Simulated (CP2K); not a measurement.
# UBLYP-D3(BJ)/DZVP-MOLOPT-SR-GTH (core potential) run of [CF2]+ (SMILES F[C+]F), part 2 of 2

CP2K 2026.2. The steps go on from the part before.

### 3 The quartet, same level

The input, qs.inp:

```
&GLOBAL
 PROJECT_NAME qs
 RUN_TYPE ENERGY
 PRINT_LEVEL MEDIUM
&END GLOBAL

&FORCE_EVAL
 METHOD QS
 &DFT
  BASIS_SET_FILE_NAME BASIS_MOLOPT
  POTENTIAL_FILE_NAME GTH_POTENTIALS
  CHARGE 1
  MULTIPLICITY 4
  UKS T
  &QS
   METHOD GPW
   EPS_DEFAULT 1.0E-10
  &END QS
  # plane-wave cutoff in Ry
  &MGRID
   CUTOFF 400
   REL_CUTOFF 50
   NGRIDS 4
  &END MGRID
  # no periodic images
  &POISSON
   PERIODIC NONE
   POISSON_SOLVER MULTIPOLE
  &END POISSON
  &SCF
   SCF_GUESS ATOMIC
   EPS_SCF 1.0E-05
   MAX_SCF 40
   &OT ON
    MINIMIZER CG
    PRECONDITIONER FULL_ALL
   &END OT
   &OUTER_SCF
    EPS_SCF 1.0E-05
    MAX_SCF 5
   &END OUTER_SCF
  &END SCF
  &XC
   &XC_FUNCTIONAL BLYP
   &END XC_FUNCTIONAL
   &VDW_POTENTIAL
    POTENTIAL_TYPE PAIR_POTENTIAL
    &PAIR_POTENTIAL
     TYPE DFTD3(BJ)
     PARAMETER_FILE_NAME dftd3.dat
     REFERENCE_FUNCTIONAL BLYP
     R_CUTOFF 15
    &END PAIR_POTENTIAL
   &END VDW_POTENTIAL
  &END XC
  &PRINT
   &MOMENTS
    PERIODIC F
    REFERENCE COM
    MAX_MOMENT 1
   &END MOMENTS
   &MO_CUBES
    NLUMO 2
    NHOMO -1
    WRITE_CUBE F
   &END MO_CUBES
   &HIRSHFELD OFF
   &END HIRSHFELD
  &END PRINT
 &END DFT
 &SUBSYS
  &CELL
   ABC [angstrom] 8 8.7 7.8
   PERIODIC NONE
  &END CELL
  &COORD
   UNIT bohr
   F      0.7164141     1.8386657     0.5975125
   C      0.5210164    -0.4183098     0.2405054
   F     -1.2374494    -1.4203559    -0.8380368
  &END COORD
  &TOPOLOGY
   &CENTER_COORDINATES
   &END CENTER_COORDINATES
  &END TOPOLOGY
  &KIND F
   BASIS_SET DZVP-MOLOPT-SR-GTH-q7
   POTENTIAL GTH-BLYP-q7
  &END KIND
  &KIND C
   BASIS_SET DZVP-MOLOPT-SR-GTH-q4
   POTENTIAL GTH-BLYP-q4
  &END KIND
 &END SUBSYS
&END FORCE_EVAL
```

Started as:

```bash
$ OMP_NUM_THREADS=1 cp2k.psmp -i qs.inp -o qs.out
```

Output:

```text
CP2K| version string:                                       CP2K version 2026.2
 CP2K| Input file name                                                    qs.inp

 GLOBAL| Basis set file name                                        BASIS_MOLOPT
 GLOBAL| Potential file name                                      GTH_POTENTIALS
 GLOBAL| Coordinate file name                                      __STD_INPUT__
 GLOBAL| Method name                                                        CP2K
 GLOBAL| Project name                                                         qs
 GLOBAL| Run type                                                         ENERGY
 GLOBAL| FFT library                                                       FFTW3
 GLOBAL| Diagonalization library                                       ScaLAPACK
 GLOBAL| Global print level                                               MEDIUM
 GLOBAL| Total number of message passing processes                             1
 GLOBAL| Number of threads for this process                                    1
 GLOBAL| CPU model name                                                  UNKNOWN

 CELL| Volume [angstrom^3]:                                           542.880000
 CELL| Vector a [angstrom]:       8.000     0.000     0.000   |a| =     8.000000
 CELL| Vector b [angstrom]:       0.000     8.700     0.000   |b| =     8.700000
 CELL| Vector c [angstrom]:       0.000     0.000     7.800   |c| =     7.800000
 CELL| Angle (b,c), alpha [degree]:                                    90.000000
 CELL| Angle (a,c), beta  [degree]:                                    90.000000
 CELL| Angle (a,b), gamma [degree]:                                    90.000000
 CELL| Numerically orthorhombic:                                             YES
 CELL| Periodicity                                                          NONE

 GENERATE|  Preliminary Number of Bonds generated:                             0
 GENERATE|  Achieved consistency in connectivity generation.

 PW_GRID| Information for grid number                                          1
 PW_GRID| Cutoff [a.u.]                                                     42.1
 PW_GRID| spherical cutoff:                                                   NO
 PW_GRID|   Bounds   1              0      49                Points:          50
 PW_GRID|   Bounds   2              0      49                Points:          50
 PW_GRID|   Bounds   3              0      49                Points:          50
 PW_GRID| Volume element (a.u.^3)  0.2931E-01     Volume (a.u.^3)      3663.5359
 PW_GRID| Grid span                                                    HALFSPACE

 DFT| Spin unrestricted (spin-polarized) Kohn-Sham calculation               UKS
 DFT| Multiplicity                                                             4
 DFT| Number of spin states                                                    2
 DFT| Charge                                                                   1
 DFT| Self-interaction correction (SIC)                                       NO
 DFT| Cutoffs: density                                              1.000000E-10
 DFT|          gradient                                             1.000000E-10
 DFT|          tau                                                  1.000000E-10
 DFT|          cutoff_smoothing_range                               0.000000E+00
 DFT| XC density smoothing                                                  NONE
 DFT| XC derivatives                                                          PW

 FUNCTIONAL| BECKE88:
 FUNCTIONAL| LYP:

 vdW POTENTIAL|                                                   Pair Potential
 vdW POTENTIAL|          DFT-D3 (Version 3.1)
 vdW POTENTIAL|          Potential Form: S. Grimme et al, JCP 132: 154104 (2010)
 vdW POTENTIAL|          BJ Damping: S. Grimme et al, JCC 32: 1456 (2011)
 vdW POTENTIAL|          Cutoff Radius [Bohr]:                             28.35
 vdW POTENTIAL|          s6 Scaling Factor:                               1.0000
 vdW POTENTIAL|          a1 Damping Factor:                               0.4298
 vdW POTENTIAL|          s8 Scaling Factor:                               2.6996
 vdW POTENTIAL|          a2 Damping Factor:                               4.2359
 vdW POTENTIAL|          Cutoff for CN calculation:                   0.1000E-05

 QS| Method:                                                                 GPW
 QS| Density plane wave grid type                        NON-SPHERICAL FULLSPACE
 QS| Number of grid levels:                                                    4
 QS| Density cutoff [a.u.]:                                                200.0
 QS| Multi grid cutoff [a.u.]: 1) grid level                               200.0
 QS|                           2) grid level                                66.7
 QS|                           3) grid level                                22.2
 QS|                           4) grid level                                 7.4
 QS| Grid level progression factor:                                          3.0
 QS| Relative density cutoff [a.u.]:                                        25.0
 QS| Interaction thresholds: eps_pgf_orb:                                1.0E-05
 QS|                         eps_filter_matrix:                          0.0E+00
 QS|                         eps_core_charge:                            1.0E-12
 QS|                         eps_rho_gspace:                             1.0E-10
 QS|                         eps_rho_rspace:                             1.0E-10
 QS|                         eps_gvg_rspace:                             1.0E-05
[... 148 lines left out ...]
  Decoupling Energy:                                               0.1056693692
[... 5 lines left out ...]
  Decoupling Energy:                                               0.1040127697
[... 5 lines left out ...]
  Decoupling Energy:                                               0.1040566274
[... 5 lines left out ...]
  Decoupling Energy:                                               0.1039744236
[... 5 lines left out ...]
  Decoupling Energy:                                               0.1040185922
[... 5 lines left out ...]
  Decoupling Energy:                                               0.1039854218
[... 5 lines left out ...]
  Decoupling Energy:                                               0.1039655074
[... 5 lines left out ...]
  Decoupling Energy:                                               0.1039479918
[... 5 lines left out ...]
  Decoupling Energy:                                               0.1039717716
[... 5 lines left out ...]
  Decoupling Energy:                                               0.1039605708
[... 5 lines left out ...]
  Decoupling Energy:                                               0.1039551527
[... 5 lines left out ...]
  Decoupling Energy:                                               0.1039526817
[... 5 lines left out ...]
  Decoupling Energy:                                               0.1039550287
[... 5 lines left out ...]
  Decoupling Energy:                                               0.1039569344
[... 5 lines left out ...]
  Decoupling Energy:                                               0.1039586959
[... 5 lines left out ...]
  Decoupling Energy:                                               0.1039608772
[... 5 lines left out ...]
  Decoupling Energy:                                               0.1039714490
[... 5 lines left out ...]
  Decoupling Energy:                                               0.1039687416
[... 5 lines left out ...]
  Decoupling Energy:                                               0.1039668631
[... 5 lines left out ...]
  Decoupling Energy:                                               0.1039754117
[... 5 lines left out ...]
  Decoupling Energy:                                               0.1039723186
[... 5 lines left out ...]
  Decoupling Energy:                                               0.1039842288
[... 5 lines left out ...]
  Decoupling Energy:                                               0.1039793277
[... 5 lines left out ...]
  Decoupling Energy:                                               0.1039822956
[... 5 lines left out ...]
  Decoupling Energy:                                               0.1039991697
[... 5 lines left out ...]
  Decoupling Energy:                                               0.1039949133
[... 15 lines left out ...]
  Core Hamiltonian energy:                                     40.35001794328443
[... 2 lines left out ...]
  Dispersion energy:                                           -0.00144755205723
[... 14 lines left out ...]
  Step     Update method      Time    Convergence         Total energy    Change
[... 5 lines left out ...]
  Decoupling Energy:                                               0.1039914616
[... 5 lines left out ...]
  Decoupling Energy:                                               0.1039902302
[... 5 lines left out ...]
  Decoupling Energy:                                               0.1039895499
[... 5 lines left out ...]
  Decoupling Energy:                                               0.1039907204
[... 5 lines left out ...]
  Decoupling Energy:                                               0.1039936180
[... 5 lines left out ...]
  Decoupling Energy:                                               0.1039895160
[... 5 lines left out ...]
  Decoupling Energy:                                               0.1039902888
[... 5 lines left out ...]
  Decoupling Energy:                                               0.1039900772
[... 5 lines left out ...]
  Decoupling Energy:                                               0.1039891044
[... 5 lines left out ...]
  Decoupling Energy:                                               0.1039902466
     - OT LS       0.11E+00    0.5                      -53.3605968423
  Decoupling Energy:                                               0.1039905222
    16 OT CG       0.11E+00    0.9     0.00004300       -53.3606012614 -1.65E-07
  Decoupling Energy:                                               0.1039903383
     - OT LS       0.25E+00    0.5                      -53.3606013687
  Decoupling Energy:                                               0.1039901270
    17 OT CG       0.25E+00    0.9     0.00001785       -53.3606014115 -1.50E-07
  Decoupling Energy:                                               0.1039899310
     - OT LS       0.33E+00    0.5                      -53.3606014442
  Decoupling Energy:                                               0.1039898635
    18 OT CG       0.33E+00    0.9     0.00000832       -53.3606014465 -3.50E-08

  *** SCF run converged in    18 steps ***

  Electronic density on regular grids:        -17.0000001659       -0.0000001659
  Core density on regular grids:               17.9999999995       -0.0000000005
  Total charge density on r-space grids:        0.9999998336
  Total charge density g-space grids:           0.9999998336

  Overlap energy of the core charge distribution:               0.00000024073146
  Self energy of the core charge distribution:               -142.63115878564744
  Core Hamiltonian energy:                                     40.35575521125760
  Hartree energy:                                              59.57757793294306
  Exchange-correlation energy:                                -10.66132849373620
  Dispersion energy:                                           -0.00144755205723

  Total energy:                                               -53.36060144650877

  outer SCF iter =    2 RMS gradient =   0.83E-05 energy =        -53.3606014465
  outer SCF loop converged in   2 iterations or  114 steps

  Integrated spin density:                                          3.0000000329
  Integrated absolute spin density:                                 3.0145238126
  Ideal and single determinant S**2 :                    3.750000       3.755097

 !-----------------------------------------------------------------------------!
                     Mulliken Population Analysis

 #  Atom  Element  Kind  Atomic population (alpha,beta) Net charge  Spin moment
       1     F        1         3.682096     3.036721     0.281183     0.645375
       2     C        2         2.635092     0.928504     0.436405     1.706588
       3     F        1         3.682812     3.034775     0.282412     0.648037
 # Total charge and spin       10.000000     7.000000     1.000000     3.000000

 !-----------------------------------------------------------------------------!

 ELECTRIC/MAGNETIC MOMENTS
  Reference Point [Bohr]              7.74661177      8.06960550      7.45658033
  Charges
    Electronic=    -17.00000000    Core=    18.00000000    Total=     1.00000000
  Dipoles are based on the traditional operator.
  Dipole moment [Debye]
    X=  0.4784944E-01 Y= -0.5876525E-01 Z=  0.3532334E-01  Total=      0.0836102

  Eigenvalues of the occupied subspace spin            1
 ---------------------------------------------
      -1.67404862     -1.62383299     -1.02773200     -0.95954571
      -0.93172016     -0.90413004     -0.86731291     -0.83052031
      -0.59473550     -0.47321046
 Fermi Energy [eV] :  -12.876711

  Eigenvalues of the occupied subspace spin            2
 ---------------------------------------------
      -1.62791774     -1.57757436     -0.98515417     -0.93057813
      -0.85690218     -0.84118692     -0.79832783
 Fermi Energy [eV] :  -21.723605

  Using OT eigensolver for additional unoccupied orbitals spin            1
  Lowest Eigenvalues of the unoccupied subspace spin            1
 -----------------------------------------------------
 OT| Eigensolver reached convergence in 105 iterations
      -0.17559954     -0.08179986

  Using OT eigensolver for additional unoccupied orbitals spin            2
  Lowest Eigenvalues of the unoccupied subspace spin            2
 -----------------------------------------------------
 OT| Eigensolver reached convergence in 79 iterations
      -0.76959106     -0.42917254

 HOMO - LUMO gap [eV] :    8.098405
 HOMO - LUMO gap [eV] :    0.781967

 ENERGY| Total FORCE_EVAL ( QS ) energy [hartree]            -53.360601446508767

 MEMORY| Estimated peak process memory [MiB]                                 656

 -------------------------------------------------------------------------------
 ----                             MULTIGRID INFO                            ----
 -------------------------------------------------------------------------------
 count for grid        1:           6047          cutoff [a.u.]          200.00
 count for grid        2:           2878          cutoff [a.u.]           66.67
 count for grid        3:           1278          cutoff [a.u.]           22.22
 count for grid        4:            141          cutoff [a.u.]            7.41
 total gridlevel count  :          10344

 -------------------------------------------------------------------------------
 -                                                                             -
 -                                T I M I N G                                  -
 -                                                                             -
 -------------------------------------------------------------------------------
 SUBROUTINE                       CALLS  ASD         SELF TIME        TOTAL TIME
                                MAXIMUM       AVERAGE  MAXIMUM  AVERAGE  MAXIMUM
 CP2K                                 1  1.0    0.078    0.078   79.039   79.039
 qs_energies                          1  2.0    0.000    0.000   78.664   78.664
 scf_env_do_scf                       1  3.0    0.000    0.000   77.527   77.527
 scf_env_do_scf_inner_loop          114  4.0    0.008    0.008   75.932   75.932
 qs_ks_update_qs_env                116  5.0    0.001    0.001   60.527   60.527
 rebuild_ks_matrix                  114  6.0    0.000    0.000   60.520   60.520
 qs_ks_build_kohn_sham_matrix       114  7.0    0.012    0.012   60.520   60.520
 qs_vxc_create                      114  8.0    0.002    0.002   51.092   51.092
 fft_wrap_pw1pw2                   2821 10.1    0.043    0.043   46.785   46.785
 fft_wrap_pw1pw2_200               1783 11.7    0.231    0.231   44.817   44.817
 xc_rho_set_and_dset_create         114 10.0    4.601    4.601   35.364   35.364
 xc_vxc_pw_create                    58  9.0    0.565    0.565   34.305   34.305
 fft3d_s                           2822 12.1   30.034   30.034   30.047   30.047
 xc_pw_derive                      1032 11.0    0.008    0.008   28.176   28.176
 xc_exc_calc                         56  9.0    0.181    0.181   16.785   16.785
 -------------------------------------------------------------------------------

 -------------------------------------------------------------------------------
```

Wall time 80 s (1 thread of Arm Neoverse V1, shared host); peak memory 0.64 GiB.

### 4 Results

The summary covers parts 1 to 2.

Level: UBLYP-D3(BJ)/DZVP-MOLOPT-SR-GTH (core potential).

| quantity | value |
| --- | --- |
| doublet: total energy | -53.65140 Eh |
| doublet: HOMO energy (highest over α and β) | -17.05 eV |
| doublet: LUMO energy (lowest over α and β) | -13.92 eV |
| doublet: dispersion energy | -3.80 kJ/mol |
| doublet: ⟨S²⟩ | 0.753 |
| quartet: total energy | -53.36060 Eh |
| quartet: HOMO energy (highest over α and β) | -12.88 eV |
| quartet: dispersion energy | -3.80 kJ/mol |
| quartet: ⟨S²⟩ | 3.755 |
| vertical energy of the quartet above the doublet | 7.913 eV |

**Reading.** At this shape the quartet lies 7.91 eV (763 kJ/mol) above the doublet.
